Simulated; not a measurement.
**Counterpoise correction, worked out**

The pair of CO₂ (SMILES O=C=O, atoms 1–3) and OCS (SMILES O=C=S, atoms 4–6), both closed shells, in one local arrangement (a lower one may exist), relaxed at PBE0-D4/def2-TZVP:

O1  (0.130, 0.871, -2.474)
C2  (-0.013, -0.109, -1.877)
O3  (-0.157, -1.093, -1.284)
O4  (0.170, 1.056, 1.019)
C5  (0.030, 0.208, 1.789)
S6  (-0.160, -0.934, 2.828)
(Å)

Basis: def2-TZVPPD; cores frozen in the correlated methods.

MP2 total energies in eV:

| system | geometry | basis functions | energy |
| --- | --- | --- | --- |
| pair | pair | all | -19026.38787 |
| CO₂ | as in the pair | all (partner as ghosts) | -5124.38945 |
| OCS | as in the pair | all (partner as ghosts) | -13901.94715 |
| CO₂ | as in the pair | its own | -5124.38243 |
| OCS | as in the pair | its own | -13901.93858 |
| CO₂ | free (PBE0-D4 minimum) | its own | -5124.38272 |
| OCS | free (PBE0-D4 minimum) | its own | -13901.93713 |

Q: Work out the interaction energy with and without the counterpoise correction, the superposition error, and the binding energy from the relaxed fragments.

A: Without correction: -19026.38787 − (-5124.38243) − (-13901.93858) = -0.06686 eV.
With correction (each fragment in the whole basis): -19026.38787 − (-5124.38945) − (-13901.94715) = -0.05127 eV = -1.18 kcal/mol.
The superposition error is the difference, 0.01559 eV, 23 % of the uncorrected value: each fragment borrows its partner's functions.
Deformation from the free shapes: 0.00029 eV for CO₂ and -0.00145 eV for OCS (a small negative value is possible, since the free shapes are minima of another method).
Binding energy from relaxed fragments: -0.05127 + 0.00029 + (-0.00145) = -0.05243 eV = -1.21 kcal/mol (electronic, without zero-point energy; negative means bound). For comparison, the corrected interaction energy by CCSD(T) at an estimated basis limit (MP2 extrapolated from triple and quadruple zeta, plus CCSD(T) − MP2 in triple zeta) is -0.058 eV.

No T1 diagnostic of these runs exceeds 0.021.

For scale, one of the runs: CCSD(T)/def2-TZVPPD, 245 basis functions, launched by `dft run in.yaml --threads 4 --pin off --events-out ev --progress --plain --max-ram 9574MiB`. The run took 2.3 min on 4 CPU threads of an Arm Neoverse V2 (shared host), with 5.2 GiB of host memory at its peak.
